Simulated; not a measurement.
# Smallest direct gap on the k points sampled of rhombohedral A7 Bi at several levels of theory

No measured value is used here. Real bismuth is a semimetal, with no band gap: the gaps below are what these levels give without spin–orbit coupling, each at its own relaxed cell, on an 8×8×8 k mesh.

```csv
level (code),value (eV),cell (Å³/atom)
B3LYP (VWN-RPA form),…,41.64
r²SCAN0,0.85,36.73
Hartree–Fock,4.73,63.46
```

**Question.** Complete the blanks.

**Answer.** 
- B3LYP (VWN-RPA form), value (eV): 0.70

At these levels the smallest gap is indirect and lower: B3LYP (VWN-RPA form) 0.38, r²SCAN0 0.35 eV. Computed values are for a static lattice. Levels without +SOC have no spin–orbit coupling; where heavier elements are present it shifts gaps, mostly down, and can invert bands.  B3LYP (VWN-RPA form), r²SCAN0, Hartree–Fock: the cell comes from a level without a dispersion term, which matters for the spacing of layers, chains or molecules. Each level is taken at its own relaxed cell. Cutoffs differ between the levels. The program's density-functional and Hartree–Fock values are scalar-relativistic unless marked +SOC, with PAW data made under PBE.
